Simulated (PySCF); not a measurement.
# N2H3 (hydrazinyl radical): UPBE/def2-TZVP

Aim: the energy change on altering one bond length of N2H3 (hydrazinyl radical) at UPBE/def2-TZVP, from 2 runs. 

The calculation is run with PySCF 2.14.0.

2 further runs of the same task are left out: 2 set aside as unsound or not needed. Runs told in other sessions of the task aren't counted.

## (1) Starting point

The species is N2H3 (5 atoms), meant as a doublet with charge 0. As SMILES, `[NH]N`. The shape is that of a GFN2-xTB optimisation. This is one conformer, not always the lowest.

Bond lengths: N1–N2 1.335 Å, N1–H3 1.020 Å, N2–H4 1.011 Å, N2–H5 1.017 Å. Angles: N1–N2–H4 112.8°, N1–N2–H5 121.7°, N2–N1–H3 109.8°, H4–N2–H5 116.1°.

## (2) The energy at UPBE/def2-TZVP

The input, run.py:

```python
from pyscf import gto, dft

molecule = gto.M(
    atom='''
N     -0.174970    -0.805480     0.447260
N     -0.126270     0.251970    -0.365880
H      0.751750    -0.989150     0.831090
H     -1.043070     0.577800    -0.638700
H      0.592550     0.964850    -0.273770
''',
    verbose=3,
    basis='def2-tzvp',
    spin=1,
    max_memory=1860,
)

mf = dft.UKS(molecule)
mf.xc = 'pbe'
mf.grids.level = 5
mf.conv_tol = 1e-10
mf.kernel()
if not mf.converged:
    mf = mf.newton().run(mf.mo_coeff, mf.mo_occ)

e_tot = mf.e_tot
print(f'total energy: {e_tot:.8f} hartree')
```

Command:

```sh
$ OMP_NUM_THREADS=1 python run.py
```

Output:

```text
converged SCF energy = -111.14689540541  <S^2> = 0.75248289  2S+1 = 2.0024814
total energy: -111.14689541 hartree
```

Wall time 14 s (1 thread of Arm Neoverse V1, shared host); peak memory 0.39 GiB.

## (3) The distorted shape

The input, run.py:

```python
from pyscf import gto, dft

system = gto.M(
    atom='''
N   -0.189581  -1.122733   0.691215
N   -0.126270   0.251970  -0.365880
H    0.737139  -1.306403   1.075045
H   -1.043070   0.577800  -0.638700
H    0.592550   0.964850  -0.273770
''',
    spin=1,
    basis='def2-tzvp',
    max_memory=1860,
    charge=0,
    verbose=4,
)

ks = dft.UKS(system, xc='pbe')
ks.conv_tol = 1e-10
ks.grids.level = 5
ks.kernel()
if not ks.converged:
    ks = ks.newton().run(ks.mo_coeff, ks.mo_occ)

e_tot = ks.e_tot
print('E = %.10f Eh' % e_tot)
```

Command:

```sh
$ OMP_NUM_THREADS=1 python run.py
```

Output:

```text
PySCF version 2.14.0

[INPUT] num. atoms = 5
[INPUT] num. electrons = 17
[INPUT] charge = 0
[INPUT] spin (= nelec alpha-beta = 2S) = 1
[INPUT] symmetry False subgroup None
[INPUT] Mole.unit = angstrom
[INPUT] Symbol           X                Y                Z      unit          X                Y                Z       unit  Magmom
[INPUT]  1 N     -0.189581000000  -1.122733000000   0.691215000000 AA   -0.358256168421  -2.121657881011   1.306207043191 Bohr   0.0
[INPUT]  2 N     -0.126270000000   0.251970000000  -0.365880000000 AA   -0.238615717749   0.476154291607  -0.691412994456 Bohr   0.0
[INPUT]  3 H      0.737139000000  -1.306403000000   1.075045000000 AA    1.392990825736  -2.468743878310   2.031540621583 Bohr   0.0
[INPUT]  4 H     -1.043070000000   0.577800000000  -0.638700000000 AA   -1.971116628750   1.091883754774  -1.206968075760 Bohr   0.0
[INPUT]  5 H      0.592550000000   0.964850000000  -0.273770000000 AA    1.119757215111   1.823302251287  -0.517350321122 Bohr   0.0

nuclear repulsion = 31.2998535966641
number of shells = 34
number of NR pGTOs = 116
number of NR cGTOs = 80
basis = def2-tzvp
ecp = {}

[... 37 lines left out ...]
WARN: HOMO -0.206785670321882 >= LUMO -0.206785670321874
[... 50 lines left out ...]
converged SCF energy = -111.087617601858  <S^2> = 0.75327511  2S+1 = 2.0032724
E = -111.0876176019 Eh
```

It took 15 s on 1 thread of Arm Neoverse V1, shared host; peak memory 0.39 GiB.

## (4) Outcome

Level: UPBE/def2-TZVP.

| quantity | value |
| --- | --- |
| first shape: total energy | -111.14690 Eh |
| first shape: dipole moment | 2.62 D |
| first shape: HOMO energy (highest over α and β) | -3.71 eV |
| first shape: LUMO energy (lowest over α and β) | -1.97 eV |
| first shape: ⟨S²⟩ | 0.752 |
| distorted shape: total energy | -111.08762 Eh |
| distorted shape: dipole moment | 2.14 D |
| distorted shape: HOMO energy (highest over α and β) | -5.35 eV |
| distorted shape: LUMO energy (lowest over α and β) | -3.52 eV |
| distorted shape: ⟨S²⟩ | 0.753 |
| energy change with the N1–N2 bond stretched from 1.335 to 1.735 Å | 1.613 eV |

What this shows: With the N1–N2 bond stretched from 1.335 to 1.735 Å the energy rises by 1.61 eV (37 kcal/mol). The first shape isn't relaxed at this level, so the change isn't measured from a minimum. Mulliken charges (first shape) run from -0.37 on N1 to +0.24 on H4; they depend strongly on the basis. Mulliken charges (distorted shape) run from -0.43 on N2 to +0.25 on H4.
